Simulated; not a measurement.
**ClH2Si (charge -1): saddle search for pyramidal inversion from a Python script**

Wanted for ClH2Si (charge -1): a saddle search for pyramidal inversion. SMILES: [SiH2-]Cl.

All numbers are computed with an electronic-structure code through its Python package. Level of theory: B3LYP/def2-SVP.

## Step 1: The system

Bond lengths: Si1–Cl2 2.050 Å, Si1–H3 1.485 Å, Si1–H4 1.485 Å. Angles: Cl2–Si1–H3 106.8°, Cl2–Si1–H4 106.8°, H3–Si1–H4 108.7°.

No structure file is read: the coordinates are typed or built in the script.

## Step 2: Script

ts_clh2si.py

```python
# -*- coding: utf-8 -*-
'''Saddle point for pyramidal inversion in ClH2Si(-).'''

import itertools
import warnings

import dft
from ase.data import atomic_numbers, covalent_radii
import numpy as np


def main():
    warnings.simplefilter('ignore', dft.DeckWarning)

    geometry_ang = [
        ('Si', [-0.1877, 0.0035, 0.4419]),
        ('Cl', [1.7873, -0.0658, -0.1031]),
        ('H', [-0.7549, 1.237, -0.1599]),
        ('H', [-0.8447, -1.1747, -0.1789]),
    ]
    clh2si = dft.Crystal.molecule()
    for symbol, xyz in geometry_ang:
        clh2si = clh2si.atom(symbol, xyz)

    model = (
        clh2si.calculation()
        .basis(gaussian='def2-SVP')
        .functional('B3LYP')
        .charge(-1)
    )
    symbols = [site.symbol for site in clh2si.cartesian_sites]
    start = np.array([site.position_ang for site in clh2si.cartesian_sites], dtype=float)
    rep = model.relax(force_tolerance=0.005).run().report
    end = np.array(rep['positions_ang'])

    # start with the apex atom pushed most of the way into the plane of its neighbours
    a, b, d = end[[1, 2, 3]]
    normal = np.cross(b - a, d - a)
    normal /= np.linalg.norm(normal)
    flat = end.copy()
    flat[0] -= 0.8 * ((end[0] - a) @ normal) * normal
    guess = np.zeros_like(flat)
    guess[0] = normal
    near = dft.Crystal.molecule()
    for symbol, place in zip(symbols, flat):
        near = near.atom(symbol, place.tolist())
    search = (
        near.calculation()
        .basis(gaussian='def2-SVP')
        .functional('B3LYP')
        .charge(-1)
        .saddle(mode_guess=guess.tolist(), force_tolerance=0.01, max_steps=40)
    )
    steps = []
    top = search.session().plan().execute(on_event=lambda e: steps.append(e['data']) if e['event'] == 'saddle_step' else None).report
    for s in steps:
        print(f'step {s["step"]:2d}  E = {s["lagrangian_ev"]:.5f} eV  force {s["allowed_force_max_ev_ang"]:.4f} eV/A  curvature {s["curvature_ev_ang2"]:.3f} eV/A^2')
    print(f'minimum {rep["free_energy_ev"]:.5f} eV, saddle {top["free_energy_ev"]:.5f} eV')
    print(f'electronic barrier {96.485332 * (top["free_energy_ev"] - rep["free_energy_ev"]):.2f} kJ/mol')
    saddle = np.array(top['positions_ang'])
    # pairs closer than 1.2 times the sum of covalent radii, before or after
    radius = [covalent_radii[atomic_numbers[s]] for s in symbols]
    span = lambda where, i, j: np.linalg.norm(where[i] - where[j])
    bonded = [(i, j) for i, j in itertools.combinations(range(len(symbols)), 2) if min(span(end, i, j), span(saddle, i, j)) < 1.2 * (radius[i] + radius[j])]
    print('pair        before    after (A)')
    for i, j in bonded:
        print(f'{symbols[i]}{i}-{symbols[j]}{j}'.ljust(10), f'{span(end, i, j):8.4f} {span(saddle, i, j):8.4f}')


if __name__ == '__main__':
    main()
```

## Step 3: The calls as engine input

The engine receives this input (first run):

```yaml
crystal:
  periodic: [false, false, false]
  atoms:
    - { symbol: Si, position_ang: [-0.1877, 0.0035, 0.4419] }
    - { symbol: Cl, position_ang: [1.7873, -0.0658, -0.1031] }
    - { symbol: H, position_ang: [-0.7549, 1.237, -0.1599] }
    - { symbol: H, position_ang: [-0.8447, -1.1747, -0.1789] }
basis:
  gaussian:
    orbitals: def2-SVP
hamiltonian:
  xc: b3lyp
total_charge: -1.0
relax:
  f_tol: 0.005
```

## Step 4: Launch

Run with:

```sh
python ts_clh2si.py
```

Log:

```text
step  1  E = -20425.41857 eV  force 5.6639 eV/A  curvature -26.045 eV/A^2
step  2  E = -20426.09614 eV  force 2.4933 eV/A  curvature -22.258 eV/A^2
step  3  E = -20426.36025 eV  force 0.7255 eV/A  curvature -18.835 eV/A^2
step  4  E = -20426.39353 eV  force 0.4561 eV/A  curvature -17.680 eV/A^2
step  5  E = -20426.38606 eV  force 0.0465 eV/A  curvature -17.731 eV/A^2
step  6  E = -20426.38612 eV  force 0.0317 eV/A  curvature -17.731 eV/A^2
step  7  E = -20426.38614 eV  force 0.0059 eV/A  curvature -17.726 eV/A^2
minimum -20428.51381 eV, saddle -20426.38634 eV
electronic barrier 205.27 kJ/mol
pair        before    after (A)
Si0-Cl1      2.2795   2.1829
Si0-H2       1.5561   1.4745
Si0-H3       1.5561   1.4745
```

Wall time 29 s (1 thread of Arm Neoverse V2, shared host); peak memory 0.17 GiB.

## Step 5: Inputs of later runs

The engine's inputs for the other runs:

Run 2, against run 1:

```diff
@@ -4,4 +4,4 @@
-    - { symbol: Si, position_ang: [-0.1877, 0.0035, 0.4419] }
-    - { symbol: Cl, position_ang: [1.7873, -0.0658, -0.1031] }
-    - { symbol: H, position_ang: [-0.7549, 1.237, -0.1599] }
-    - { symbol: H, position_ang: [-0.8447, -1.1747, -0.1789] }
+    - { symbol: Si, position_ang: [-0.2303615746434549, 0.009000693754470553, -0.052998459840856715] }
+    - { symbol: Cl, position_ang: [1.8589892641537842, -0.06789841752890098, -0.17305641293452267] }
+    - { symbol: H, position_ang: [-0.7615133022893854, 1.145500186076947, -0.24556261243087024] }
+    - { symbol: H, position_ang: [-0.844493281204695, -1.081653035006946, -0.26312021408458974] }
@@ -14,2 +14,8 @@
-relax:
-  f_tol: 0.005
+saddle:
+  mode_guess:
+    - [-0.030772723197343043, -0.006732975657448095, 0.9995037301310166]
+    - [0.0, 0.0, 0.0]
+    - [0.0, 0.0, 0.0]
+    - [0.0, 0.0, 0.0]
+  f_tol: 0.01
+  max_steps: 40
```

## Step 6: The engine's runs

One row for each of the 2 runs:

| run | kind of run | energy from run 1 (eV) | SCF cycles in all | CPU time (s) |
| --- | --- | --- | --- | --- |
| 1 | relaxation | 0.0000 | 55 | 5.4 |
| 2 | saddle search | 2.1275 | 303 | 23 |

## Step 7: The relaxation of run 1, step by step

Relaxation path:

```csv
step,E - E(step 1) (eV),largest force component (eV/Å)
1,0.0000,3.8465
2,-0.6985,0.7651
3,-0.7409,0.2733
4,-0.7456,0.0873
5,-0.7458,0.0547
6,-0.7460,0.0013
```

Step 1 is the start.

Before: Bond lengths: Si1–Cl2 2.050 Å, Si1–H3 1.485 Å, Si1–H4 1.485 Å. Angles: Cl2–Si1–H3 106.8°, Cl2–Si1–H4 106.8°, H3–Si1–H4 108.7°.

After: Bond lengths: Si1–Cl2 2.280 Å, Si1–H3 1.556 Å, Si1–H4 1.556 Å. Angles: Cl2–Si1–H3 95.9°, Cl2–Si1–H4 95.9°, H3–Si1–H4 91.5°.

## Step 8: Results

| quantity | value |
| --- | --- |
| runs compared | 2 |
| moves of the relaxation of run 1 | 5 |
| energy gained in run 1 | 0.746 eV |
| last largest force component of run 1 | 0.0013 eV/Å |

In words: The dearest, run 2 (saddle search), took some 4.3 times as long as run 1 (relaxation). Run 1: After 5 moves the largest shift is 0.249 Å, of atom 1 (Si). The energies are electronic: no zero-point or thermal terms, and the basis set is short of its limit. No separate frequency run checks the order of the saddle point. b3lyp holds the VWN-RPA fit, as in Gaussian; the form of ORCA and Turbomole is b3lyp5. Anions want diffuse functions, which this basis lacks.
